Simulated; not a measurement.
Born–Oppenheimer molecular dynamics of BH₃O (5 atoms, charge 0, multiplicity 1). It goes on from the last frame of an earlier run, with new velocities.

Computed with RKS CAM-B3LYP-D4/def2-SVP.

| Quantity | Value |
| --- | --- |
| ensemble | NVT, Langevin thermostat |
| time step | 0.5 fs |
| steps asked | 250 |
| set temperature | 300 K |
| friction | 0.005 /fs |
| seed | 878089 |

Frames 0.5 fs apart, positions in Å, forces in eV/Å.

Velocities at 20 fs (Å/ps):

```
B -7.50 -0.03 -0.76
O 8.01 5.14 1.55
H -42.14 -1.94 3.10
H -24.00 -29.05 0.06
H 11.50 -37.19 -21.41
```

```xyz
5
Properties=species:S:1:pos:R:3:forces:R:3 time_fs=20 energy_less_start_eV=-0.260 T=587
B 0.067 -0.826 0.285 0.29 -1.32 -0.22
O -0.377 0.264 0.938 -1.25 0.28 0.20
H -1.269 0.290 1.390 1.65 -0.56 -0.72
H 1.117 -0.694 -0.449 -1.28 -0.07 0.98
H -0.488 -2.005 0.422 0.59 1.67 -0.25
5
Properties=species:S:1:pos:R:3:forces:R:3 time_fs=20.5 energy_less_start_eV=-0.212 T=484
B 0.063 -0.826 0.285 0.21 -1.51 -0.19
O -0.373 0.267 0.939 -1.96 0.21 0.51
H -1.288 0.288 1.391 2.33 -0.54 -1.02
H 1.103 -0.709 -0.448 -1.13 0.01 0.89
H -0.482 -2.021 0.411 0.55 1.83 -0.20
5
Properties=species:S:1:pos:R:3:forces:R:3 time_fs=21 energy_less_start_eV=-0.176 T=429
B 0.059 -0.826 0.284 0.10 -1.65 -0.12
O -0.370 0.269 0.939 -2.40 0.12 0.66
H -1.301 0.285 1.390 2.73 -0.51 -1.18
H 1.088 -0.724 -0.444 -0.92 0.11 0.77
H -0.475 -2.034 0.400 0.49 1.94 -0.13
5
Properties=species:S:1:pos:R:3:forces:R:3 time_fs=21.5 energy_less_start_eV=-0.163 T=396
B 0.056 -0.827 0.284 -0.05 -1.72 -0.01
O -0.367 0.272 0.940 -2.61 -0.01 0.70
H -1.307 0.280 1.387 2.91 -0.46 -1.22
H 1.069 -0.740 -0.439 -0.66 0.20 0.61
H -0.467 -2.042 0.390 0.41 1.99 -0.07
5
Properties=species:S:1:pos:R:3:forces:R:3 time_fs=22 energy_less_start_eV=-0.176 T=410
B 0.053 -0.828 0.283 -0.24 -1.72 0.14
O -0.365 0.275 0.941 -2.61 -0.15 0.62
H -1.306 0.275 1.381 2.88 -0.41 -1.16
H 1.050 -0.755 -0.433 -0.35 0.29 0.41
H -0.460 -2.046 0.380 0.32 1.99 0.00
5
Properties=species:S:1:pos:R:3:forces:R:3 time_fs=22.5 energy_less_start_eV=-0.207 T=445
B 0.050 -0.829 0.283 -0.44 -1.66 0.31
O -0.363 0.278 0.942 -2.42 -0.31 0.46
H -1.300 0.269 1.372 2.66 -0.34 -1.01
H 1.030 -0.770 -0.427 0.00 0.38 0.18
H -0.452 -2.045 0.371 0.20 1.93 0.07
5
Properties=species:S:1:pos:R:3:forces:R:3 time_fs=23 energy_less_start_eV=-0.250 T=526
B 0.047 -0.830 0.282 -0.63 -1.52 0.51
O -0.361 0.280 0.943 -2.01 -0.47 0.19
H -1.287 0.261 1.361 2.21 -0.27 -0.76
H 1.009 -0.784 -0.420 0.38 0.46 -0.08
H -0.443 -2.040 0.362 0.06 1.81 0.14
5
Properties=species:S:1:pos:R:3:forces:R:3 time_fs=23.5 energy_less_start_eV=-0.289 T=603
B 0.043 -0.832 0.282 -0.81 -1.29 0.71
O -0.359 0.283 0.944 -1.34 -0.64 -0.19
H -1.269 0.251 1.349 1.48 -0.21 -0.39
H 0.990 -0.797 -0.413 0.77 0.53 -0.35
H -0.433 -2.030 0.353 -0.11 1.62 0.22
5
Properties=species:S:1:pos:R:3:forces:R:3 time_fs=24 energy_less_start_eV=-0.306 T=640
B 0.040 -0.835 0.283 -0.91 -0.98 0.89
O -0.357 0.285 0.946 -0.36 -0.78 -0.70
H -1.246 0.242 1.335 0.44 -0.18 0.12
H 0.972 -0.808 -0.406 1.14 0.59 -0.61
H -0.423 -2.017 0.345 -0.31 1.35 0.30
5
Properties=species:S:1:pos:R:3:forces:R:3 time_fs=24.5 energy_less_start_eV=-0.285 T=585
B 0.036 -0.837 0.283 -0.91 -0.60 1.01
O -0.356 0.288 0.947 0.85 -0.87 -1.29
H -1.222 0.232 1.323 -0.84 -0.17 0.72
H 0.958 -0.819 -0.401 1.44 0.64 -0.82
H -0.413 -2.001 0.339 -0.53 1.00 0.38
5
Properties=species:S:1:pos:R:3:forces:R:3 time_fs=25 energy_less_start_eV=-0.229 T=494
B 0.033 -0.840 0.284 -0.79 -0.13 1.05
O -0.354 0.290 0.948 2.09 -0.91 -1.88
H -1.200 0.222 1.312 -2.16 -0.21 1.33
H 0.946 -0.827 -0.399 1.63 0.68 -0.96
H -0.405 -1.983 0.333 -0.77 0.57 0.46
5
Properties=species:S:1:pos:R:3:forces:R:3 time_fs=25.5 energy_less_start_eV=-0.164 T=395
B 0.029 -0.843 0.286 -0.51 0.42 0.99
O -0.352 0.292 0.948 3.05 -0.91 -2.34
H -1.183 0.211 1.306 -3.20 -0.26 1.81
H 0.939 -0.833 -0.399 1.69 0.69 -1.00
H -0.397 -1.963 0.329 -1.03 0.06 0.53
```

Of the whole run (125 fs, mean temperature of the second half 390 K): The mean temperature of the second half is 30 % above the set value. A run of 0.12 ps of so small a system gives no equilibrium averages.

The run took 2.1 min on 1 thread of AMD EPYC 7R43 64-Core Processor (Zen 3), with other jobs on the host, peak memory 0.1 GiB.
